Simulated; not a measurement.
A calculation on 1T (CdI2-type) TaSe2 returned lattice constant a 3.440 Å, lattice parameter c 6.145 Å.

Question: Which level of theory produced these numbers?
(A) PBE-D3(BJ)
(B) LDA
(C) HSE06
(D) rVV10

Answer: A, PBE-D3(BJ)

The others give: rVV10 3.529 Å, 6.332 Å; LDA 3.404 Å, 6.102 Å; HSE06 3.478 Å, 6.797 Å.

Unless a cell is named, each level is at its own relaxed cell (HSE06 23.74, LDA 20.41, PBE-D3(BJ) 20.99, rVV10 22.77 Å³/atom).

Caveats: the cell comes from a level without a dispersion term, which matters for the spacing of layers, chains or molecules (LDA, HSE06); the relaxation could not lower the start's symmetry, so the cell can be a saddle point above a distorted one (rVV10, LDA, HSE06, PBE-D3(BJ)). The program's density-functional and Hartree–Fock values are scalar-relativistic unless marked +SOC, with PAW data made under PBE.
